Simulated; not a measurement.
Input (B3LYP-D3(BJ)/def2-TZVP):

Input:
```yaml
crystal:
  periodic: [false, false, false]
  atoms:
    - {symbol: C, position_ang: [0.00759412, 0.01411558, 0.66739727]}
    - {symbol: C, position_ang: [0.00098013, 0.00141442, -0.66129171]}
    - {symbol: F, position_ang: [0.02892012, 1.11800611, 1.39186396]}
    - {symbol: F, position_ang: [-0.00701324, -1.07366361, 1.41520225]}
    - {symbol: F, position_ang: [0.01573641, 1.09062061, -1.40743564]}
    - {symbol: F, position_ang: [-0.02081844, -1.10084649, -1.38758825]}
basis:
  gaussian:
    orbitals: def2-TZVP
hamiltonian:
  xc: b3lyp
  dispersion: d3bj
relax: {f_tol: 0.002, max_steps: 150}
```

Output:

```
WARN dft: RAYON_NUM_THREADS=4 ignored (pool sized by the plan → 4); use --threads N
Functional definition: B3LYP
integrals: 0.08 GiB planned
984 factors; their error is unknown
mean field: 0.81 GiB planned
mean field evaluation 1: about -12943.4916 eV, gradient 3.7e1 eV
mean field evaluation 2: about -12943.0842 eV, gradient 4.3e1 eV
mean field evaluation 4: about -12945.2103 eV, gradient 1.2e0 eV
mean field evaluation 8: about -12945.2482 eV, gradient 4.2e-1 eV
mean field evaluation 16: about -12945.2483 eV, gradient 6.8e-5 eV
mean field -12945.24834207 eV, -475.7291019668 hartree, gradient 6.8e-5 eV, S^2 0.000000; 0 other end points of the search recorded, 0 dependent functions left out
the calculation of the forces begins
reference -12945.24850970 eV, -475.7291081270 hartree; 24, 24 occupied and 162, 162 virtual orbitals, 984 factors
relax step   1: F+E_penalty+E_count = -12945.38733458 eV  Δ(F+E_penalty+E_count) = +0.000e0 eV  max|allowed force component| = 2.473e-1 eV/Å  Δτ_max = 0.0000 Å  (27 SCF iters, accepted)
these checks for a lower state are left out or cut short: starts, cluster_reference, orbital_swaps, neighbouring_geometries, increment
integrals: 0.08 GiB planned
984 factors; their error is unknown
mean field: 0.81 GiB planned
mean field -12945.25272985 eV, -475.7292632146 hartree, gradient 7.3e-6 eV, S^2 0.000000; 0 other end points of the search recorded, 0 dependent functions left out
the calculation of the forces begins
reference -12945.25289745 eV, -475.7292693736 hartree; 24, 24 occupied and 162, 162 virtual orbitals, 984 factors
relax step   2: F+E_penalty+E_count = -12945.39196055 eV  Δ(F+E_penalty+E_count) = -4.626e-3 eV  max|allowed force component| = 7.013e-2 eV/Å  Δτ_max = 0.0087 Å  (31 SCF iters, accepted)
these checks for a lower state are left out or cut short: starts, cluster_reference, orbital_swaps, neighbouring_geometries, increment
integrals: 0.08 GiB planned
984 factors; their error is unknown
mean field: 0.81 GiB planned
mean field -12945.25348188 eV, -475.7292908510 hartree, gradient 7.3e-6 eV, S^2 0.000000; 0 other end points of the search recorded, 0 dependent functions left out
the calculation of the forces begins
reference -12945.25364959 eV, -475.7292970143 hartree; 24, 24 occupied and 162, 162 virtual orbitals, 984 factors
relax step   3: F+E_penalty+E_count = -12945.39284493 eV  Δ(F+E_penalty+E_count) = -8.844e-4 eV  max|allowed force component| = 3.622e-2 eV/Å  Δτ_max = 0.0062 Å  (31 SCF iters, accepted)
these checks for a lower state are left out or cut short: starts, cluster_reference, orbital_swaps, neighbouring_geometries, increment
integrals: 0.08 GiB planned
984 factors; their error is unknown
mean field: 0.81 GiB planned
mean field evaluation 32: about -12945.2173 eV, gradient 4.2e-1 eV
mean field -12945.25349532 eV, -475.7292913451 hartree, gradient 7.2e-6 eV, S^2 0.000000; 0 other end points of the search recorded, 0 dependent functions left out
the calculation of the forces begins
reference -12945.25366308 eV, -475.7292975100 hartree; 24, 24 occupied and 162, 162 virtual orbitals, 984 factors
relax step   4: F+E_penalty+E_count = -12945.39286188 eV  Δ(F+E_penalty+E_count) = -1.695e-5 eV  max|allowed force component| = 9.801e-4 eV/Å  Δτ_max = 0.0008 Å  (32 SCF iters, accepted)
integrals: 0.08 GiB planned
984 factors; their error is unknown
mean field: 0.81 GiB planned
mean field -12945.25349532 eV, -475.7292913451 hartree, gradient 7.2e-6 eV, S^2 0.000000; 1 other end points of the search recorded, 0 dependent functions left out
the calculation of the forces begins
reference -12945.25366308 eV, -475.7292975100 hartree; 24, 24 occupied and 162, 162 virtual orbitals, 984 factors
Total energy: -12945.39302963 eV, -475.7344191363 hartree
Atom 0 at     0.007421     0.014693     0.663428 Å, force     0.000039     0.000095    -0.000899 eV/Å
Atom 1 at     0.001035     0.001826    -0.657380 Å, force     0.000052     0.000149     0.000980 eV/Å
Atom 2 at     0.029142     1.122557     1.378833 Å, force    -0.000016    -0.000019     0.000075 eV/Å
Atom 3 at    -0.007263    -1.078980     1.400510 Å, force    -0.000028    -0.000114    -0.000022 eV/Å
Atom 4 at     0.015739     1.095544    -1.394401 Å, force    -0.000027     0.000017    -0.000141 eV/Å
Atom 5 at    -0.020674    -1.105994    -1.372841 Å, force    -0.000019    -0.000129     0.000007 eV/Å
Dipole moment:    -0.000002    -0.000023    -0.000002 e Å
```
